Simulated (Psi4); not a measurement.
# CH5BN− (SMILES [BH3-]N=C) at KMLYP/pcseg-2 (density fitting)

What is the energy difference between two shapes of CH5BN− at KMLYP/pcseg-2 (density fitting)? 

Program for the calculation: Psi4 1.11.

4 further runs of the same task are left out: 1 that didn't finish, 3 set aside as unsound or not needed.

### Step 1. The system as given

CH5BN− has 8 atoms, charge -1, and is taken as a singlet. As SMILES, `[BH3-]N=C`. The shape is that of a GFN2-xTB optimisation.

Bond lengths: B1–N2 1.547 Å, N2–C3 1.237 Å, B1–H4 1.227 Å, B1–H5 1.222 Å, B1–H6 1.227 Å, C3–H7 1.118 Å, C3–H8 1.106 Å. Angles: B1–N2–C3 122.9°, N2–B1–H4 109.8°, N2–B1–H5 108.3°, N2–B1–H6 109.4°, N2–C3–H7 126.8°, N2–C3–H8 120.8°, H4–B1–H5 110.1°, H4–B1–H6 109.4°, H5–B1–H6 109.9°, H7–C3–H8 112.4°.

### Step 2. A single-point energy at KMLYP/pcseg-2 (density fitting)

job.dat

```
memory 1.6 GB

molecule {
  -1 1
  B
  N 1 1.546649
  C 2 1.236894 1 122.86669
  H 1 1.227342 2 109.77161 3 -58.27377
  H 1 1.222397 4 110.05819 2 119.094
  H 1 1.226915 5 109.92617 4 -120.54684
  H 3 1.118083 2 126.76941 1 0.06431
  H 3 1.10638 7 112.40291 2 179.87031
  units angstrom
  no_reorient
  no_com
}

set basis pcseg-2
set reference rks

e, wfn = energy('kmlyp', return_wfn=True)
print_variables()
```

On the command line:

```console
$ psi4 job.dat job.out -n 1
```

job.out:

```text
[...]
  Running in c1 symmetry.
[...]
  Nuclear repulsion =   63.941248251044826
[...]
  Multiplicity = 1
[...]
  Nalpha       = 12
  Nbeta        = 12
[...]
    Number of basis functions: 160
[...]
   @DF-RKS iter   1:  -120.21335168144141   -6.00243e-01   4.61672e-03 ADIIS/DIIS
[...]
   @DF-RKS iter   9:  -120.53180741125739   -2.34880e-08   2.17614e-07 DIIS
[...]
    Orbital Energies [Eh]
    ---------------------
    Doubly Occupied:
       1A    -14.601544     2A    -10.448245     3A     -6.822298
       4A     -0.846031     5A     -0.529697     6A     -0.416723
       7A     -0.348515     8A     -0.273681     9A     -0.240375
      10A     -0.169716    11A     -0.138236    12A     -0.104608
[...]
  @DF-RKS Final Energy:  -120.53180741125739
   => Energetics <=
    Nuclear Repulsion Energy =             63.9412482510448257
    One-Electron Energy =                -293.1937774503979313
    Two-Electron Energy =                 117.1368195299995421
    DFT Exchange-Correlation Energy =      -8.4160977419038367
    Empirical Dispersion Energy =           0.0000000000000000
    VV10 Nonlocal Energy =                  0.0000000000000000
    Total Energy =                       -120.5318074112573896
[...]
 Multipole Moments:
 ------------------------------------------------------------------------------------
     Multipole            Electronic (a.u.)      Nuclear  (a.u.)        Total (a.u.)
 ------------------------------------------------------------------------------------
 L = 1.  Multiply by 2.5417464519 to convert [e a0] to [Debye]
 Dipole X            :          0.0049019           -0.0068805           -0.0019786
 Dipole Y            :          0.6528401           -1.5071693           -0.8543292
 Dipole Z            :          2.5391020           -0.9405656            1.5985364
 Magnitude           :                                                    1.8125123
[...]
```

It took 15 s on 1 thread of Intel Xeon Platinum 8259CL at 2.50GHz (Skylake/Cascade Lake), shared host; peak memory 0.95 GiB.

### Step 3. The distorted shape at the same level

ch5bn.json

```json
{
  "schema_name": "qcschema_input",
  "schema_version": 1,
  "molecule": {
    "schema_name": "qcschema_molecule",
    "schema_version": 2,
    "symbols": ["B", "N", "C", "H", "H", "H", "H", "H"],
    "geometry": [0.22089576, 1.94783142, 0.30518132, 1.10757604, -0.47247688, -0.1994039, 0.04334276, -2.32372252, -0.76616111, -0.93567332, 3.04525208, -1.11445464, 2.18551551, 3.32973334, 1.04708402, -0.45074881, 1.7664933, 2.77884794, -1.92622618, -2.48077199, -0.31792374, 0.24688138, -3.92795071, -1.37325831],
    "molecular_charge": -1,
    "molecular_multiplicity": 1,
    "fix_com": true,
    "fix_orientation": true
  },
  "driver": "energy",
  "model": {
    "method": "kmlyp",
    "basis": "pcseg-2"
  },
  "keywords": {
    "reference": "rks"
  }
}
```

On the command line:

```console
$ psi4 --qcschema ch5bn.json -n 1 --memory 1600MB
```

stdout:

```text
[...]
  Running in c1 symmetry.
[...]
  Nuclear repulsion =   67.774590528455022
[...]
  Multiplicity = 1
[...]
  Nalpha       = 12
  Nbeta        = 12
[...]
    Number of basis functions: 160
[...]
   @DF-RKS iter   1:  -120.06614504990010   -1.81350e-01   5.11298e-03 ADIIS/DIIS
[...]
   @DF-RKS iter   9:  -120.44048283464242   -3.91348e-08   2.85429e-07 DIIS
[...]
    Orbital Energies [Eh]
    ---------------------
    Doubly Occupied:
       1A    -14.590239     2A    -10.420571     3A     -6.827520
       4A     -0.889101     5A     -0.597383     6A     -0.458567
       7A     -0.373509     8A     -0.292840     9A     -0.270043
      10A     -0.157208    11A     -0.151984    12A     -0.057463
[...]
  @DF-RKS Final Energy:  -120.44048283464242
   => Energetics <=
    Nuclear Repulsion Energy =             67.7745905284550219
    One-Electron Energy =                -300.3262123555736025
    Two-Electron Energy =                 120.6096690443932147
    DFT Exchange-Correlation Energy =      -8.4985300519170419
    Empirical Dispersion Energy =           0.0000000000000000
    VV10 Nonlocal Energy =                  0.0000000000000000
    Total Energy =                       -120.4404828346424239
[...]
 Multipole Moments:
 ------------------------------------------------------------------------------------
     Multipole            Electronic (a.u.)      Nuclear  (a.u.)        Total (a.u.)
 ------------------------------------------------------------------------------------
 L = 1.  Multiply by 2.5417464519 to convert [e a0] to [Debye]
 Dipole X            :         -8.8579230            8.2373162           -0.6206067
 Dipole Y            :          4.0599736           -5.7777602           -1.7177865
 Dipole Z            :          2.7250544           -3.4465921           -0.7215377
 Magnitude           :                                                    1.9638126
[...]
```

The result, in JSON:

```text
{
 "driver": "energy",
 "model": {
  "method": "kmlyp",
  "basis": "pcseg-2"
 },
 "success": true,
 "return_result": -120.44048283464242,
 "properties": {
  "calcinfo_nbasis": 160,
  "calcinfo_nmo": 160,
  "calcinfo_nalpha": 12,
  "calcinfo_nbeta": 12,
  "calcinfo_natom": 8,
  "nuclear_repulsion_energy": 67.77459052845502,
  "return_energy": -120.44048283464242,
  "scf_one_electron_energy": -300.3262123555736,
  "scf_two_electron_energy": 120.60966904439321,
  "scf_xc_energy": -8.498530051917042,
  "scf_dipole_moment": [-0.6206067488443328, -1.7177865418357179, -0.721537736056348],
  "scf_total_energy": -120.44048283464242,
  "scf_iterations": 9
 }
}
```

Run time: 15 s. Hardware: 1 thread of Intel Xeon Platinum 8259CL at 2.50GHz (Skylake/Cascade Lake), shared host; peak memory 0.96 GiB.

### Step 4. Outcome

Level: KMLYP/pcseg-2 (density fitting).

| quantity | value |
| --- | --- |
| first shape: total energy | -120.53181 Eh |
| first shape: HOMO energy | -2.85 eV |
| first shape: LUMO energy | 5.32 eV |
| first shape: HOMO–LUMO gap (to an unbound level, set by the basis) | 8.16 eV |
| distorted shape: total energy | -120.44048 Eh |
| distorted shape: HOMO energy | -1.56 eV |
| distorted shape: LUMO energy | 5.16 eV |
| distorted shape: HOMO–LUMO gap (to an unbound level, set by the basis) | 6.72 eV |
| energy change with the atoms displaced | 2.485 eV |

**Reading.** With the atoms displaced the energy rises by 2.49 eV (57 kcal/mol). The first shape isn't relaxed at this level, so the change isn't measured from a minimum.
